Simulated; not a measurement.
Which isomer of C2H4Al gives these data?

These gas-phase data were calculated for one isomer of C2H4Al at B3LYP-D3(BJ)/def2-SVP (harmonic, unscaled wavenumbers; equilibrium rotational constants with average atomic masses):

```
rotational constants            : 46.7, 4.724, 4.407 GHz
all wavenumbers above 1500 cm⁻¹ : 3071, 3039, 3020, 2970
```

Candidates:

(1) `C=[CH][AlH]`, a doublet
(2) `C[CH][Al]`, a doublet

Q: Which structure fits?

A: Candidate (2). No mode falls between 1700 and 2050 cm⁻¹, where the Al–H stretch of (1) would stand.

The same quantities for all candidates:

```tsv
	rotational constants (GHz)	wavenumbers above 1500 cm⁻¹	E above the lowest, B3LYP-D3(BJ)/def2-SVP (kcal/mol)
(1)	39.59, 5.632, 4.93	3171, 3120, 3083, 1806, 1625	0.0
(2)	46.7, 4.724, 4.407	3071, 3039, 3020, 2970	2.8
```

Harmonic stretches to hydrogen usually lie a few per cent above observed fundamentals. Each candidate is one conformer. Open shells are spin-unrestricted. Programs: an electronic-structure code.

Timing: 4 timed runs behind this (inputs of 7 atoms) needed 49 s to 2.6 min of wall time each, on one thread of Intel Xeon at 2.5 GHz (Skylake/Cascade Lake). The hosts were shared with other jobs. The program was a development build.
